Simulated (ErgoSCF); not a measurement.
# One shape, several levels: NaSH (SMILES [Na][SH])

Aim: a comparison of 6 runs (HF/STO-3G, HF/3-21G, HF/def2-SVP, OLYP/6-31+G, B3LYP/6-31G*, PBE0/def2-SVP) of NaSH. 

The results are computed with ErgoSCF 3.8.

4 further runs of the same task are left out: 4 set aside as unsound or not needed.

### Step 1. The system as given

NaSH has 3 atoms, charge 0, and is taken as a singlet. SMILES: `[Na][SH]`. The shape is that of a PBE0-D4/def2-TZVP optimisation.

Bond lengths: Na1–S2 2.475 Å, S2–H3 1.345 Å. Angles: Na1–S2–H3 93.6°.

### Step 2. The energy at HF/STO-3G (run 1)

geom.xyz reads:

```xyz
3
HNaS
Na     1.522800    -0.206700     0.802700
S     -0.548100     0.679300    -0.223400
H     -0.985700    -0.537400    -0.592500
```

job.ego reads:

```
set_nthreads("env")
molecule "geom.xyz"
scf.max_number_of_iterations = 120
tmpdir = "."
scf.use_diagonalization = 1
charge = 0
scf.output_mulliken_pop = 1
basis = "STO-3G"
run "HF"
```

The basis set STO-3G is read from a file made from the Basis Set Exchange's data (not shown).

Launch:

```console
$ ergo job.ego
```

Log:

```text
[...]
INSC SCF_general constructor, number of basis functions: 19
[...]
INSC Energy   1 =       -483.58051689838
[...]
INDE E_LUMO =          0.39764959162
[...]
INSC Energy  10 =       -553.57959795413  ( diff     -0.000000000016144 )
[...]
RESC CONVERGED after  10 iterations.
RESC FINAL ENERGY:       -553.57959795413
[...]
INSC SCF: dipole_moment_x [atomic units] =       3.04488170
INSC SCF: dipole_moment_y [atomic units] =      -1.31358896
INSC SCF: dipole_moment_z [atomic units] =       1.50751251
[...]
```

It took 0.71 s on 1 thread of Intel Xeon 6975P-C (Granite Rapids), shared host; peak memory 0.26 GiB.

### Step 3. The energy at HF/3-21G (run 2)

job.ego reads:

```
set_nthreads("env")
scf.max_number_of_iterations = 120
scf.output_mulliken_pop = 1
tmpdir = "."
scf.use_diagonalization = 1
basis = "3-21G"
molecule_inline
Na   2.87767494  -0.39060639   1.51688316
S   -1.03575889   1.28369096  -0.42216482
H   -1.86270304  -1.01553882  -1.11966273
EOF
run "HF"
```

The basis set 3-21G is read from a file made from the Basis Set Exchange's data (not shown).

Launch:

```console
$ ergo job.ego
```

Log:

```text
[...]
INSC SCF_general constructor, number of basis functions: 28
[...]
INSC Energy   1 =       -374.11338539228
[...]
INDE E_LUMO =         -0.01546588945
[...]
INSC Energy  16 =       -557.03939749988  ( diff     -0.000000000004547 )
[...]
RESC CONVERGED after  16 iterations.
RESC FINAL ENERGY:       -557.03939749988
[...]
INSC SCF: dipole_moment_x [atomic units] =       3.04662897
INSC SCF: dipole_moment_y [atomic units] =      -1.67358695
INSC SCF: dipole_moment_z [atomic units] =       1.46941227
[...]
```

Wall time 1.1 s (1 thread of Intel Xeon 6975P-C (Granite Rapids), shared host); peak memory 0.26 GiB.

### Step 4. The energy at HF/def2-SVP (run 3)

input.ego reads:

```
set_nthreads(1)
molecule_inline
Na     2.87767494    -0.39060639     1.51688316
S     -1.03575889     1.28369096    -0.42216482
H     -1.86270304    -1.01553882    -1.11966273
EOF
scf.output_mulliken_pop = 1
tmpdir = "."
basis = "def2-SVP"
scf.max_number_of_iterations = 120
scf.use_diagonalization = 1
run "HF"
```

The basis set def2-SVP is read from a file made from the Basis Set Exchange's data (not shown).

Launch:

```console
$ ergo input.ego
```

Log:

```text
[...]
INSC SCF_general constructor, number of basis functions: 38
[...]
INSC Energy   1 =       -303.09428995955
[...]
INDE E_LUMO =         -0.00680956717
[...]
INSC Energy  18 =       -559.81438758721  ( diff     -0.000000000002160 )
[...]
RESC CONVERGED after  18 iterations.
RESC FINAL ENERGY:       -559.81438758721
[...]
INSC SCF: dipole_moment_x [atomic units] =       2.80830408
INSC SCF: dipole_moment_y [atomic units] =      -1.43674107
INSC SCF: dipole_moment_z [atomic units] =       1.36595584
[...]
```

Wall time 3 s (1 thread of Intel Xeon 6975P-C (Granite Rapids), shared host); peak memory 0.26 GiB.

Runs 4 to 5 aren't shown in full; the table further down has their settings and results.

### Step 5. A single-point energy at PBE0/def2-SVP (run 6)

job.ego reads:

```
# HNaS
set_nthreads(1)
scf.max_number_of_iterations = 120
tmpdir = "."
XC.radint = 1e-11
scf.output_mulliken_pop = 1
XC.angint = 41
basis = "def2-SVP"
XC.sparse_mode = 0
scf.use_diagonalization = 1
molecule_inline Angstrom
Na     1.522800    -0.206700     0.802700
S     -0.548100     0.679300    -0.223400
H     -0.985700    -0.537400    -0.592500
EOF
run "PBE0"
```

The basis set def2-SVP is read from a file made from the Basis Set Exchange's data (not shown).

Launch:

```console
$ ergo job.ego
```

Log:

```text
[...]
INDF Weighted mixed functional:
[...]
INSC Energy   1 =       -309.00613956437
[...]
INDE E_LUMO =         -0.05704201662
[...]
INSC Energy  16 =       -560.68880882938  ( diff     -0.000000000015007 )
[...]
RESC CONVERGED after  16 iterations.
RESC FINAL ENERGY:       -560.68880882938
[...]
INSC SCF: dipole_moment_x [atomic units] =       2.51986318
INSC SCF: dipole_moment_y [atomic units] =      -1.30109536
INSC SCF: dipole_moment_z [atomic units] =       1.22436444
[...]
```

Run time: 3.9 s. Hardware: 1 thread of Intel Xeon 6975P-C (Granite Rapids), shared host; peak memory 0.26 GiB.

### Step 6. Overview of the runs

```tsv
run	level	task	solver	energy (Eh)	dipole moment (D)	wall time
1	HF/STO-3G	energy	diagonalisation	-553.579598	9.26	0.71 s
2	HF/3-21G	energy	diagonalisation	-557.039397	9.59	1.1 s
3	HF/def2-SVP	energy	diagonalisation	-559.814388	8.74	3 s
4	OLYP/6-31+G	excited	purification	-561.073662	8.29	7.2 s
5	B3LYP/6-31G* (spherical functions)	energy	diagonalisation	-561.113920	7.92	5.4 s
6	PBE0/def2-SVP	energy	diagonalisation	-560.688809	7.85	3.9 s
```

### Step 7. Results

| quantity | value |
| --- | --- |
| run 6: total energy | -560.68881 Eh |
| run 6: dipole moment | 7.85 D |

What this shows: The dipole moment (its size) runs from 7.85 D (PBE0/def2-SVP) to 9.59 D (HF/3-21G). The two ends differ in method and basis. Totals of different functionals can't be ranked against each other. In run 1 the basis is minimal, so the values are rough. All runs together took 21 s, the longest 7.2 s.
